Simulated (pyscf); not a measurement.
`[NH2][Ge]([F])([F])[F]` + `[H]` [doublet] → `[F][Ge]([F])[F]` [doublet] + `[NH3]` (substitution at N; doublet surface; Ge–N broken, H–N formed). PySCF, gas phase, ωB97X-D3(BJ)/def2-SVP geometries. Energies in kcal/mol from the separated reactants.

```csv
level,barrier,reaction energy
ωB97X-D3(BJ)/def2-TZVP,14.2,-14.8
r²SCAN/def2-TZVP,3.8,-19.3
B3LYP-D3(BJ)/def2-TZVP,4.5,-21.8
PBE0-D3(BJ)/def2-TZVP,7.8,-17.2
M06-2X/def2-TZVP,14.2,-14.1
HF/def2-TZVP,30.7,-9.8
```

The functionals in the table span 10.4 kcal/mol in this barrier, from r²SCAN to M06-2X. On the product side the descent ends in an adduct with a Ge–N contact, 18.0 kcal/mol under the separated species and 46.9 kcal/mol under the saddle at ωB97X-D3(BJ)/def2-TZVP. What is counted as broken (Ge–N) persists as a longer contact in the product adduct; parting that adduct is a step of its own. Abstraction by the radical was not located in this set and often lies lower. One saddle was located; it need not be the lowest between these sides. The angle at the attacked N is 138°. Elements up to Kr have no core potential and no relativistic terms here.
